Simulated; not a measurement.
Input (CCSD(T)/aug-cc-pVDZ):

Input:
```yaml
crystal:
  periodic: [false, false, false]
  atoms:
    - {symbol: N, position_ang: [0.67821943, 0.21322225, 0.19325834]}
    - {symbol: C, position_ang: [-0.46105180, -0.14494793, -0.13137652]}
    - {symbol: H, position_ang: [-0.64365366, -1.11460559, -0.61374944]}
    - {symbol: H, position_ang: [-1.33757157, 0.49173741, 0.04920014]}
basis:
  gaussian:
    orbitals: aug-cc-pVDZ
magnetization: {spin_polarized: true, initial_magnetization: 1}
correlation: {method: ccsd_t, electrons: outside_noble_gas}
```

Output:

```
Functional definition: HF
integrals: 0.06 GiB planned
636 factors; integrals over basis functions are off by at most 9.3e-4 eV
mean field: 0.12 GiB planned
mean field evaluation 1: about -2540.6623 eV, gradient 1.6e1 eV
mean field evaluation 2: about -2540.6642 eV, gradient 1.6e1 eV
mean field evaluation 4: about -2542.5885 eV, gradient 3.0e0 eV
mean field evaluation 8: about -2542.7546 eV, gradient 5.3e-1 eV
mean field evaluation 16: about -2542.7989 eV, gradient 2.7e-6 eV
mean field evaluation 32: about -2539.0034 eV, gradient 1.1e-1 eV
mean field -2542.79892727 eV, -93.4461370062 hartree, gradient 2.7e-6 eV, S^2 0.927795; 0 other end points of the search recorded, 0 dependent functions left out
2 core orbitals not correlated
reference -2542.79892727 eV, -93.4461370062 hartree; 6, 5 occupied and 56, 57 virtual orbitals, 636 factors
second order -7.03115856 eV of doubles, -0.00000000 eV of singles
coupled cluster: 0.20 GiB planned
cycle   1  -7.51052869 eV  change   -4.8e-1 eV  update   8.3e-2
cycle   2  -7.84858351 eV  change   -3.4e-1 eV  update   4.0e-2
cycle   3  -7.98704326 eV  change   -1.4e-1 eV  update   2.8e-2
cycle   4  -8.01071992 eV  change   -2.4e-2 eV  update   1.3e-2
cycle   5  -8.01311094 eV  change   -2.4e-3 eV  update   3.8e-3
cycle   6  -8.01493234 eV  change   -1.8e-3 eV  update   1.6e-3
cycle   7  -8.01544441 eV  change   -5.1e-4 eV  update   7.2e-4
cycle   8  -8.01547222 eV  change   -2.8e-5 eV  update   3.5e-4
cycle   9  -8.01560493 eV  change   -1.3e-4 eV  update   1.6e-4
cycle  10  -8.01568394 eV  change   -7.9e-5 eV  update   5.4e-5
cycle  11  -8.01569784 eV  change   -1.4e-5 eV  update   1.9e-5
cycle  12  -8.01569682 eV  change    1.0e-6 eV  update   7.7e-6
coupled cluster: 0.20 GiB planned
perturbative correction -0.29224700 eV, -0.0107398793 hartree
Total energy: -2551.10687109 eV, -93.7514483103 hartree
```

It need not be the lowest isomer of its formula.

The determinant is spin-contaminated: <S^2> is 0.93 against 0.75 for a pure state.
